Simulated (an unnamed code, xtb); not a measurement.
GFN-FF against CCSD(T) for SiH4, multiplicity 1. Each level is taken at its own relaxed geometries (xtb for GFN-FF, GFN2-xTB; the unnamed code for the rest; where no basis is named, def2-TZVP; correlated levels with the program's default frozen cores; DFT functionals carry a dispersion term only where D3 is named; B3LYP without a tag has the VWN-RPA local term).

The structure compared is the lowest at CCSD(T) among those that both levels reach and that pass the checks made (modes over 15 cm⁻¹, clear bonding, no singlet with degenerate open orbitals and, where defined, T1 under 0.022 for singlets or 0.03 for open shells and <S²> within 0.1 of the pure value). Its geometry at CCSD(T):

```xyz
5

Si    -0.0001     0.0000     0.0000
H     -0.1738     1.2233    -0.8159
H     -0.7562     0.1392     1.2652
H      1.4366    -0.1916     0.3022
H     -0.5067    -1.1707    -0.7517
```
Charge 0, spin multiplicity 1.

```json
[
 {"quantity": "mean Si–H bond (Å)", "GFN-FF": "1.469", "GFN2-xTB": "1.461", "B3LYP/6-31G*": "1.486", "HF/6-31G*": "1.475", "HF/STO-3G": "1.421", "HF": "1.475", "MP2": "1.477", "CCSD(T)": "1.481", "GFN-FF − CCSD(T)": "-0.011"}
]
```

The ab initio and DFT runs are restricted. Only some starts were tried; other isomers or loose complexes may lie lower. 

CCSD(T) is a level with limits of its own, so these are differences from it and not errors. Differences are taken before rounding.
GFN-FF builds its bonding topology from the geometry at which each relaxation starts.
Bonds are judged by distance (1.2 times the sum of covalent radii, 1.32 for bridging hydrogen, 1.5 where pieces are held stiffly; atoms across a flat four-ring of two O, N, S or halogen bridges, and doubly bridged s-block atoms, are not joined).
